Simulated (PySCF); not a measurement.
Work out the structure from these simulated measurements.

Elements present: C, H and N. Monoisotopic mass: 54.0218 u.

| Item | Value |
| --- | --- |
| Dipole | 4.67 D [CAM-B3LYP/def2-SVPD] |
| Triplet | lowest triplet excitation (Tamm–Dancoff): 3.63 eV [TDA CAM-B3LYP/def2-SVPD] |
| 13C NMR | chemical shifts (computed TMS as zero) by class: 184.3 (1 C), 122.7 (1 C) ppm [GIAO PBE/pcSseg-2] |
| Rotational structure | rotational constants A, B, C: 69.604, 5.360, 4.977 GHz [PBE0-D3(BJ)/def2-SVP] |
| Polarisability | 37.4 au [CAM-B3LYP/def2-SVPD] |
| UV, first state | lowest singlet excitation: 4.17 eV (297 nm, f = 0.001) [TDDFT CAM-B3LYP/def2-SVPD] |
| Couplings | largest of the computed one-bond spin–spin couplings (means over like bonds): 13C–1H +197.7, 13C–1H +176.8, 15N–13C -17.1, 15N–13C -9.1, 15N–13C -8.8 Hz [B3LYP/pcJ-1] |
| NMR, other nuclei | isotropic shieldings of nuclei other than C and H, by class: -100 (1 N), -59 (1 N) ppm [GIAO PBE/pcSseg-2] |
| UV, strongest line | among the 10 lowest singlet transitions: S2 at 6.19 eV (200 nm, f = 0.173) [TDDFT CAM-B3LYP/def2-SVPD] |

The electronic properties come from PySCF, for the isolated species, density fitting. Levels stand in brackets. Isolated species at its PBE0-D3(BJ)/def2-SVP geometry, gas phase. NMR classes are plain means over equivalent atoms (diastereotopic ones count apart unless rotation or inversion swaps them), as if these changed places fast.

Question: Which formula fits the mass and the elements?

Answer: C2H2N2 (calculated 54.0218). No other formula that holds each of these elements comes within 0.0003 u with a fitting electron parity and a possible valence count.

Question: Propose a structure and show how it fits.

Answer: Numbering: `[CH2:1]=[N:2][C:3]#[N:4]`. Its formula, C2H2N2, gives 3 degrees of unsaturation: 0 rings and 3 π bonds in the structure found. 2 carbons fall into 2 classes; from least to most shielded: imine carbon [C1] (184.3 ppm), cyano carbon [C3] (122.7 ppm). The other shieldings belong to: -100 ppm, imine nitrogen [N2]; -59 ppm, cyano nitrogen [N4]. The couplings run between: +197.7 Hz, imine carbon [C1] and its hydrogen; +176.8 Hz, imine carbon [C1] and its hydrogen; -17.1 Hz, cyano nitrogen [N4] and cyano carbon [C3]; -9.1 Hz, imine nitrogen [N2] and cyano carbon [C3]; -8.8 Hz, imine nitrogen [N2] and imine carbon [C1]. S1 is mainly HOMO→LUMO (weight 0.97); the largest Löwdin shares of the orbital it empties are 0.39 on the imine nitrogen, 0.30 on the cyano nitrogen, 0.18 on the cyano carbon and 0.08 on the imine carbon, of the orbital it fills 0.40 on the imine carbon, 0.27 on the imine nitrogen, 0.12 on the cyano nitrogen and 0.08 on the cyano carbon. The optimised geometry has point group Cs and is an asymmetric top. Structure: N-cyanomethanimine (`C=NC#N`). Computed isomers that give other values at the same levels: `[H]/N=C/C#N` (lowest singlet excitation: 4.76 eV (260 nm, f = 0.001)); `[H]/N=C\C#N` (rotational constant A: 54.256 GHz; this holds for the one conformer computed). The assignments are read from this structure; whether some other isomer fits the data as well wasn't checked.

Wall time of the runs with 6 atoms in the input: B3LYP/pcJ-1 indirect spin-spin coupling, 6.2 s; PBE0-D3(BJ)/def2-SVP geometry optimisation (2 runs), 5.5 to 9.2 s each; PBE/pcSseg-2 NMR shielding, 11 s; TDDFT CAM-B3LYP/def2-SVPD (2 runs), 17 to 27 s each. They ran on one thread of Arm Neoverse V1 (where recorded). The times give a sense of scale, and aren't a controlled comparison. Some hosts were shared with other jobs.
